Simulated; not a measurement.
Input file:

```yaml
crystal:
  periodic: [false, false, false]
  atoms:
    - {symbol: Si, position_ang: [0.000000, -0.017428, 1.960295]}
    - {symbol: B, position_ang: [0.000000, -0.059434, 0.052180]}
    - {symbol: Si, position_ang: [0.000000, 0.091418, -1.905934]}
    - {symbol: H, position_ang: [0.000000, -1.424182, -2.074406]}
basis:
  gaussian: {orbitals: cc-pVDZ}
magnetization: {spin_polarized: true, initial_magnetization: 2}
hamiltonian: {xc: {name: PBE0}}
correlation: {method: bccd, electrons: outside_noble_gas}
```

```sh
$ dft run in.yaml --threads 1 --pin off --events-out ev --progress --plain --max-ram 2393MiB
```

The program prints:

```
546 factors; integrals over basis functions are off by at most 1.2e-3 eV
mean field evaluation 1: about -16432.5317 eV, gradient 1.6e1 eV
mean field evaluation 2: about -16432.6073 eV, gradient 1.6e1 eV
mean field evaluation 4: about -16434.6702 eV, gradient 1.8e0 eV
mean field evaluation 8: about -16434.7292 eV, gradient 1.7e-1 eV
mean field evaluation 16: about -16434.7313 eV, gradient 1.9e-3 eV
mean field evaluation 32: about -16434.6768 eV, gradient 4.5e-1 eV
mean field evaluation 64: about -16434.7309 eV, gradient 7.1e-2 eV
mean field -16434.73127791 eV, -603.9652346022 hartree, gradient 2.9e-8 eV, S^2 2.007722; 7 other end points of the search recorded, 0 dependent functions left out
11 core orbitals not correlated: weight in the atoms' cores, before any rotation towards them, 1.000 or more for the frozen orbitals, at most 0.000 for the correlated occupied ones
reference -16407.12842317 eV, -602.9508484005 hartree; 7, 5 occupied and 37, 39 virtual orbitals, 546 factors
second order -5.95123707 eV of doubles, -0.23612738 eV of singles
cycle   1  -6.82481307 eV  change   -6.4e-1 eV  update   9.1e-2
cycle   2  -7.09160391 eV  change   -2.7e-1 eV  update   3.6e-2
cycle   3  -7.19231425 eV  change   -1.0e-1 eV  update   1.7e-2
cycle   4  -7.19784500 eV  change   -5.5e-3 eV  update   6.4e-3
cycle   5  -7.19843751 eV  change   -5.9e-4 eV  update   3.0e-3
cycle   6  -7.19838507 eV  change    5.2e-5 eV  update   1.6e-3
cycle   7  -7.19841039 eV  change   -2.5e-5 eV  update   9.8e-4
cycle   8  -7.19864111 eV  change   -2.3e-4 eV  update   6.5e-4
cycle   9  -7.19865703 eV  change   -1.6e-5 eV  update   3.8e-4
cycle  10  -7.19859810 eV  change    5.9e-5 eV  update   2.1e-4
cycle  11  -7.19862973 eV  change   -3.2e-5 eV  update   1.3e-4
cycle  12  -7.19863932 eV  change   -9.6e-6 eV  update   8.6e-5
cycle  13  -7.19867125 eV  change   -3.2e-5 eV  update   5.2e-5
cycle  14  -7.19866535 eV  change    5.9e-6 eV  update   2.8e-5
cycle  15  -7.19865871 eV  change    6.6e-6 eV  update   1.6e-5
cycle  16  -7.19865587 eV  change    2.8e-6 eV  update   8.4e-6
Total energy: -16414.32707904 eV, -603.2153941243 hartree
```

Ran on 1 thread of Arm Neoverse V2, shared host: 13 s wall, 0.19 GiB peak host memory.
